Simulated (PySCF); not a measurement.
Compound: C₃H₄ClF.
Atom-mapped SMILES: `[CH3:1]/[C:2]([F:3])=[CH:4]/[Cl:5]` (hydrogens: H6, H7, H8 on C1; H9 on C4)

The calculation used PBE0-D3(BJ)/def2-SVP geometry optimisation, gas phase in PySCF 2.14.0.

Problem. What internal coordinates does the optimisation give?

Solution. 
```
               bond  length (bohr)   order
              C1–C2          2.803  single
              C2–F3          2.516  single
              C2=C4          2.524  double
             C4–Cl5          3.245  single
C1–H6, C1–H7, C1–H8          2.079  single
              C4–H9          2.060  single
```

Bonds in one row agree within 0.02 bohr and their mean is given. Orders are formal, as drawn. A selection of angles:
```
    angle  degrees
 C2–C1–H6    110.2
 C2–C1–H8    111.2
 H6–C1–H7    107.4
 H6–C1–H8    108.9
 C1–C2–F3    113.7
 C1–C2–C4    125.9
 F3–C2–C4    120.4
C2–C4–Cl5    123.0
 C2–C4–H9    121.1
Cl5–C4–H9    115.9
```

Dihedral angles: C1–C2–C4–Cl5 180° (antiperiplanar).

The C–C distances run from 1.336 Å (C2=C4, drawn double) to 1.483 Å (C1–C2, drawn single), a spread of 0.147 Å. The 5 heavy atoms lie in one plane (0.000 Å rms). Of the pairs four or more bonds apart, H8···H9 is among the closest relative to their van der Waals radii: 2.48 Å, 103 % of the sum of Bondi's values.

Point group: Cs (tolerance 0.08 Å). PBE0-D3(BJ)/def2-SVP frequencies: not computed here.

Run time: the PBE0-D3(BJ)/def2-SVP geometry optimisation behind this (9 atoms in its input) took 26 s of wall time on one thread of Arm Neoverse V1, with a peak memory of 0.39 GiB. The host was shared, so the time is rough.
